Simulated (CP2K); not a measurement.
**CH6BN (SMILES CBN): AM1**

What is the vertical singlet–triplet gap of CH6BN at AM1? 

Program for the calculation: CP2K 2026.2.

3 further runs of the same task are left out: 3 set aside as unsound or not needed.

## 1. The molecule

The species is CH6BN (9 atoms), meant as a singlet with charge 0. As SMILES, `CBN`. Geometry: relaxed at PBE0-D4/def2-TZVP.

Bond lengths: C1–B2 1.568 Å, B2–N3 1.392 Å, C1–H4 1.096 Å, C1–H5 1.095 Å, C1–H6 1.094 Å, B2–H7 1.202 Å, N3–H8 1.005 Å, N3–H9 1.007 Å. Some angles: C1–B2–N3 122.0°, C1–B2–H7 121.0°, N3–B2–H7 117.0°, B2–C1–H4 110.3°, B2–C1–H5 110.4°, B2–C1–H6 114.3°, B2–N3–H8 123.2°, B2–N3–H9 123.1°, H4–C1–H5 105.5°, H4–C1–H6 108.0°.

## 2. The energy at AM1

File qs.inp:

```
&GLOBAL
  PROJECT_NAME qs
  RUN_TYPE ENERGY
  PRINT_LEVEL MEDIUM
&END

&FORCE_EVAL
  METHOD QS
  &DFT
    ! Quickstep
    &QS
      METHOD AM1
      EPS_DEFAULT 1.0E-10
      &SE
        &COULOMB
          CUTOFF [angstrom] 50
          RC_RANGE [angstrom] 0
        &END
        &EXCHANGE
          CUTOFF [angstrom] 50
          RC_RANGE [angstrom] 0
        &END
      &END
    &END
    ! cluster boundary conditions
    &POISSON
      PERIODIC NONE
      POISSON_SOLVER ANALYTIC
    &END
    &SCF
      SCF_GUESS ATOMIC
      EPS_SCF 1.0E-06
      MAX_SCF 100
      ADDED_MOS 4
      &DIAGONALIZATION
        ALGORITHM STANDARD
      &END
      &MIXING
        METHOD DIRECT_P_MIXING
        ALPHA 0.4
      &END
    &END
    &PRINT
      &MOMENTS
        PERIODIC F
        REFERENCE COM
        MAX_MOMENT 1
      &END
      &MO ON
        ENERGIES T
        OCCUPATION_NUMBERS T
        NDIGITS 6
        &EACH
          QS_SCF 0
        &END
        ADD_LAST NUMERIC
      &END
      &HIRSHFELD OFF
      &END
    &END
  &END
  ! structure
  &SUBSYS
    &CELL
      ABC 12.6 13.2 13.2
      PERIODIC NONE
    &END
    &COORD
      UNIT bohr
      C     -1.2572348     1.4318455    -1.1155053
      B      0.8681402    -0.5346035    -0.4841478
      N      1.1202296    -1.5926612     1.9099462
      H     -2.4413372     0.7385050    -2.6656477
      H     -0.4244325     3.1977945    -1.8033656
      H     -2.4942495     1.8876474     0.4767779
      H      2.3598900    -1.1958187    -2.0650927
      H      2.4683603    -2.8553762     2.3525201
      H     -0.0317474    -1.1648272     3.3622007
    &END
    &TOPOLOGY
      &CENTER_COORDINATES
      &END
    &END
  &END
&END
```

The run is started by

```sh
$ OMP_NUM_THREADS=1 cp2k.psmp -i qs.inp -o qs.out
```

The program printed, shortened:

```text
CP2K| version string:                                       CP2K version 2026.2
[...]
 GLOBAL| Method name                                                        CP2K
[...]
 GLOBAL| Run type                                                         ENERGY
[...]
                             - Atoms:                                          9
[...]
                             - Spherical basis functions:                     18
[...]
 Number of electrons:                                                         18
[...]
     1 P_Mix/Diag. 0.40E+00    0.0     0.72196428       -12.3288959945 -1.23E+01
[...]
    15 DIIS/Diag.  0.52E-07    0.0     0.00000011       -17.9612724793 -3.16E-12
  *** SCF run converged in    15 steps ***
  Core-core repulsion energy [eV]:                            884.83236041485964
  Core Hamiltonian energy [eV]:                              -754.13214138577689
  Two-electron integral energy [eV]:                        -1238.90259802973173
  Electronic energy [eV]:                                   -1373.58344040064253
  Total energy [eV]:                                         -488.75107998578312
  Atomic reference energy [eV]:                               487.07064533664453
  Heat of formation [kcal/mol]:                               -38.75174667513465
[...]
 SE_DIPOLE| Moment [Debye]          0.01493633       0.42716634      -1.23123926
 SE_DIPOLE| Derivative [a.u.]       0.00000000       0.00000000       0.00000000
 ENERGY| Total FORCE_EVAL ( QS ) energy [hartree]            -17.961272479276122
[...]
```

It took 0.22 s on 1 thread of Arm Neoverse V2, shared host.

## 3. The triplet

File run.inp:

```
&GLOBAL
 PROJECT_NAME run
 RUN_TYPE ENERGY
 PRINT_LEVEL MEDIUM
&END

&FORCE_EVAL
 METHOD QS
 &DFT
  CHARGE 0
  MULTIPLICITY 3
  UNRESTRICTED_KOHN_SHAM T
  &QS
   METHOD AM1
   EPS_DEFAULT 1.0E-10
   &SE
    &COULOMB
     CUTOFF [angstrom] 50
     RC_RANGE [angstrom] 0
    &END
    &EXCHANGE
     CUTOFF [angstrom] 50
     RC_RANGE [angstrom] 0
    &END
   &END
  &END
  &POISSON
   PERIODIC NONE
   POISSON_SOLVER ANALYTIC
  &END
  &SCF
   SCF_GUESS ATOMIC
   EPS_SCF 1.0E-06
   MAX_SCF 100
   ADDED_MOS 4
   &DIAGONALIZATION
    ALGORITHM STANDARD
   &END
   &MIXING
    METHOD DIRECT_P_MIXING
    ALPHA 0.4
   &END
  &END
  &PRINT
   &MOMENTS
    PERIODIC F
    REFERENCE COM
    MAX_MOMENT 1
   &END
   &MO ON
    ENERGIES T
    OCCUPATION_NUMBERS T
    NDIGITS 6
    &EACH
     QS_SCF 0
    &END
    ADD_LAST NUMERIC
   &END
   &HIRSHFELD OFF
   &END
  &END
 &END
 &SUBSYS
  &CELL
   ABC [angstrom] 12.6 13.2 13.2
   PERIODIC NONE
  &END
  &COORD
   UNIT bohr
   C     -1.2572348     1.4318455    -1.1155053
   B      0.8681402    -0.5346035    -0.4841478
   N      1.1202296    -1.5926612     1.9099462
   H     -2.4413372     0.7385050    -2.6656477
   H     -0.4244325     3.1977945    -1.8033656
   H     -2.4942495     1.8876474     0.4767779
   H      2.3598900    -1.1958187    -2.0650927
   H      2.4683603    -2.8553762     2.3525201
   H     -0.0317474    -1.1648272     3.3622007
  &END
  &TOPOLOGY
   &CENTER_COORDINATES
   &END
  &END
 &END
&END
```

The run is started by

```sh
$ OMP_NUM_THREADS=1 cp2k.psmp -i run.inp -o run.out
```

The program printed, shortened:

```text
CP2K| version string:                                       CP2K version 2026.2
[...]
 GLOBAL| Method name                                                        CP2K
[...]
 GLOBAL| Run type                                                         ENERGY
[...]
                             - Atoms:                                          9
[...]
                             - Spherical basis functions:                     18
[...]
 Number of electrons:                                                         10
[...]
     1 P_Mix/Diag. 0.40E+00    0.0     0.50749490       -12.3288959945 -1.23E+01
[...]
    20 DIIS/Diag.  0.27E-06    0.0     0.00000100       -17.7567659325 -1.42E-10
  *** SCF run converged in    20 steps ***
  Core-core repulsion energy [eV]:                            884.83236041485964
  Core Hamiltonian energy [eV]:                              -753.09486943063348
  Two-electron integral energy [eV]:                        -1229.84732965119633
  Electronic energy [eV]:                                   -1368.01853425623176
  Total energy [eV]:                                         -483.18617384137207
  Atomic reference energy [eV]:                               487.07064533664453
  Heat of formation [kcal/mol]:                                89.57804781563122
[...]
 SE_DIPOLE| Moment [Debye]          0.38594117       0.08734039      -1.13105957
 SE_DIPOLE| Derivative [a.u.]       0.00000000       0.00000000       0.00000000
 ENERGY| Total FORCE_EVAL ( QS ) energy [hartree]            -17.756765932540159
[...]
```

Wall time 0.24 s (1 thread of Arm Neoverse V2, shared host).

## 4. Outcome

At AM1:

| quantity | value |
| --- | --- |
| singlet: total energy | -17.96127 Eh |
| singlet: dipole moment | 1.30 D |
| singlet: HOMO energy | -10.78 eV |
| singlet: LUMO energy | 2.86 eV |
| singlet: HOMO–LUMO gap | 13.64 eV |
| singlet: heat of formation | -38.8 kcal/mol |
| triplet: total energy | -17.75677 Eh |
| triplet: dipole moment | 1.20 D |
| triplet: HOMO energy (highest over α and β) | -5.63 eV |
| triplet: LUMO energy (lowest over α and β) | -2.29 eV |
| triplet: heat of formation | 89.6 kcal/mol |
| vertical energy of the triplet above the singlet | 5.565 eV |

**Reading.** At this shape the triplet lies 5.56 eV (537 kJ/mol) above the singlet.
